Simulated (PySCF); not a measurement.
Cartesian coordinates in Å; atom numbers follow the order of the lines, from 1:
```xyz
6

F     1.495    0.963    0.154
C     0.687   -0.093    0.053
C    -0.625    0.034   -0.057
F    -1.313    1.159   -0.084
F    -1.428   -1.014   -0.157
H     1.188   -1.047    0.069
```

[PySCF: geometry from GFN2-xTB; couplings computed with B3LYP/pcJ-1; GIAO PBE0/pcSseg-1 shieldings; gas phase; one conformer; non-relativistic Hamiltonian]

Q: Predict the 2D correlation tables (HSQC, COSY, HMBC).

A: 

HSQC (one-bond C–H):
```csv
δH,δC,"¹J(C,H) (Hz)"
6.87 (H6),127.0 (C2),216
```

HMBC (two and three bonds, |J| ≥ 2.5 Hz):
```csv
δH,δC [abs. J in Hz]
6.87 (H6),169.9 (C3) [18.9]
```

No COSY cross peaks are expected.

δ = σ(ref) − σ, references computed at the same level: ¹H and ¹³C vs TMS.

Common functionals overestimate the size of one-bond C–F couplings by tens of Hz; these are unscaled. Shifts are as computed. Against solution values, carbons near 30 ppm lie about +3 ppm off and those near 130 ppm about +5 ppm. Of 1211 compounds with measured shifts, 218 miss one by over three times the rms of a fit or turn the order of signals round; such compounds aren't used in these exercises.

Wall times with 6 atoms in the input: PBE0/pcSseg-1 NMR shielding, 4.4 s; B3LYP/pcJ-1 indirect spin-spin coupling, 12 s. They ran on one thread (processor not recorded). The times give a sense of scale, and aren't a controlled comparison.
